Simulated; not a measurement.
CCl$_{3}$, charge -1, triplet, at a GFN2-xTB geometry of the parent state (a higher spin typed on purpose: for a closed-shell molecule this is an excited state) (a gas-phase anion, which may not be bound at this level); BLYP/def2-SVP.

Here is a job for the program.
Input:
```yaml
crystal:
  periodic: [false, false, false]
  atoms:
    - {symbol: C, position_ang: [-0.01109338, -0.01005188, 0.65819826]}
    - {symbol: Cl, position_ang: [0.00076126, 1.66832402, -0.05198398]}
    - {symbol: Cl, position_ang: [1.44532711, -0.83228868, -0.06582593]}
    - {symbol: Cl, position_ang: [-1.44217306, -0.83248762, -0.11449536]}
basis:
  gaussian:
    orbitals: def2-SVP
hamiltonian:
  xc: blyp
total_charge: -1
magnetization: {spin_polarized: true, initial_magnetization: 2}
```

Output, abridged:

```
Functional definition: BLYP
743 factors; their error is unknown
mean field evaluation 1: about -38586.7236 eV, gradient 9.1e0 eV
mean field evaluation 2: about -38586.2997 eV, gradient 1.3e1 eV
mean field evaluation 4: about -38587.2059 eV, gradient 8.6e-1 eV
mean field evaluation 8: about -38587.1634 eV, gradient 7.0e-2 eV
mean field evaluation 16: about -38587.1634 eV, gradient 9.7e-6 eV
mean field evaluation 32: about -38583.5757 eV, gradient 1.8e0 eV
mean field evaluation 64: about -38584.8743 eV, gradient 2.1e0 eV
mean field evaluation 96: about -38587.1449 eV, gradient 1.5e0 eV
mean field -38587.16340131 eV, -1418.0520996794 hartree, gradient 7.9e-6 eV, S^2 2.002634; 12 other end points of the search recorded, 0 dependent functions left out
reference -38587.16365596 eV, -1418.0521090376 hartree; 30, 28 occupied and 38, 40 virtual orbitals, 743 factors
Total energy: -38587.16365596 eV, -1418.0521090376 hartree
```
